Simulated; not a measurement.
Molecule: cyclobutene, C4H6, charge 0, multiplicity 1. SMILES: C1C=CC1
Geometry: optimised at B3LYP-D3(BJ)/def2-TZVP.

Wanted: enthalpy of formation at 298 K, in kcal/mol. Set-up: 6-311+G** with 5d; 6-31G* and kin with 6d, 5d where marked; spin-orbit terms left out; valence correlation only; LANL2DZ all-electron up to Ne; open shells spin-unrestricted; non-relativistic. CBS marks a two-point X^-3 extrapolation of the correlation energy; Hartree-Fock from the larger set. [CCSD(T)-MP2]/basis is that difference in the basis named. Ab initio and DFT rows: single points at B3LYP-D3(BJ) geometries, with unscaled harmonic terms from B3LYP/6-31G* at its own minima, enthalpies of formation by atomisation with measured atoms.

Measured values: Active Thermochemical Tables 1.112 (ions: stationary electron), as tabulated in the package chemicals; they hold spin-orbit and core effects, anharmonicity. For C1=CCC1 (enthalpy of formation at 298 K) the tabulated value and RI-MP2/CBS(cc-pVTZ,cc-pVQZ)+[CCSD(T)-MP2]/cc-pVTZ part by 3.5 kcal/mol: another conformer or state, missing terms or a fault of the table's entry are possible.

Value to compare with, the measured value: 37.5 kcal/mol.

```tsv
level	program	enthalpy of formation at 298 K (kcal/mol)	error
HF/STO-3G	unnamed code	132.6	95.1
HF/3-21G	unnamed code	332.5	295.0
HF/LANL2DZ	unnamed code	338.1	300.6
HF/6-31G*	unnamed code	295.7	258.2
HF/6-311+G**	unnamed code	299.5	262.0
RI-MP2/CBS(cc-pVTZ,cc-pVQZ)+[CCSD(T)-MP2]/cc-pVTZ	unnamed code	41.0	3.5
```

Among the 5 habitual levels, HF/LANL2DZ lies farthest from the measured value (300.6 kcal/mol) and HF/STO-3G nearest (95.1); 5 of 5 lie above it, and their mean absolute error is 242.2 kcal/mol, the median 262.0. One case shows no general order.

The sets are all those run for this method; runs whose electronic state is in doubt are left out.
